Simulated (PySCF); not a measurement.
**Dipole moment and polarisability of 3-chloro-1-butene**

Compound: 3-chloro-1-butene, C4H7Cl.
Cartesian coordinates in Å at the PBE0-D3(BJ)/def2-SVP level; atoms count from 1:
```
atom  x, y, z in Å
C1     1.884    0.081    0.356
C2     0.714    0.629    0.031
C3    -0.473    0.671    0.934
C4    -1.701    0.010    0.343
Cl5   -0.858    2.408    1.297
H6     2.718    0.058   -0.349
H7     2.052   -0.365    1.342
H8     0.568    1.076   -0.959
H9    -0.222    0.225    1.907
H10   -1.976    0.483   -0.611
H11   -2.557    0.092    1.028
H12   -1.495   -1.056    0.157
```

Level: CAM-B3LYP/def2-SVPD (PySCF), static field, nuclei fixed, core orbitals frozen in the response. The polarisability tensor in these axes (au):

```
x   75.16 -8.62 -1.32
y   -8.62 65.81  3.08
z   -1.32  3.08 56.08
```

Problem. Give the principal values, the mean and the anisotropy Δα = √{½[(α1 − α2)² + (α2 − α3)² + (α1 − α3)²]}.

Solution. Principal values 55.09, 61.36 and 80.60 au; mean 65.68 au = 9.73 Å³ = 10.83 × 10⁻⁴⁰ C²·m²/J; Δα = 23.03 au (35 % of the mean).

Problem. What is the dipole moment, and where does it point?

Solution. (0.37, -2.09, -0.53) D, 2.19 D in size, pointing from the negative to the positive side. Measured along this direction, the outermost atoms are Cl5 at the negative end and H12 at the positive end.

Problem. Give the eigenvalues of the traceless quadrupole moment Θ = ½Σq(3rr − r²1), origin at the centre of nuclear charge.

Solution. -4.43, 1.93, 2.50 D·Å. The values depend on the origin, since the dipole doesn't vanish. The electronic extent ⟨r²⟩ about the same centre is 622 bohr², a root-mean-square distance of 1.90 Å for the 48 electrons.

Problem. What molar refraction does this α imply?

Solution. Lorentz–Lorenz: R = (4π/3)N_A α = 2.5225 cm³/(mol·Å³) × 9.73 Å³ = 24.6 cm³/mol, in the limit of long wavelengths.

Problem. Form Σ f/ω² (atomic units) for the 10 lowest TDDFT singlets, given as eV and f, and set it beside the mean polarisability, which is this sum over all singlets: 6.77, 0.1129; 6.90, 0.0018; 7.30, 0.2842; 7.64, 0.1287; 8.03, 0.0093; 8.04, 0.0115; 8.33, 0.0096; 8.34, 0.0181; 8.38, 0.0156; 8.47, 0.0615.

Solution. They add up to 8.76 au, 13.3 % of the 65.68 au; the largest single term is 3.95 au, from the state at 7.30 eV. Terms in order: 1.82, 0.03, 3.95, 1.63, 0.11, 0.13, 0.10, 0.19, 0.16, 0.64 au. Higher excitations give the rest. The strengths listed sum to 0.653.

Problem. Find the Langevin capture rate constant for H3O+ (19.018 u) meeting this molecule (90.024 u), k = 2.342 × 10⁻⁹ cm³/s × √(α in Å³ / reduced mass in u).

Solution. The reduced mass is 15.70 u, so k = 1.84 × 10⁻⁹ cm³/s. The formula leaves out the permanent dipole, which adds to the capture rate.

Isolated species at its PBE0-D3(BJ)/def2-SVP geometry (one conformer only).

The run behind these numbers computed excited states and ΔSCF ions as well. Hardware: one thread, Arm Neoverse V1 (shared host). Cost: 1.9 min.
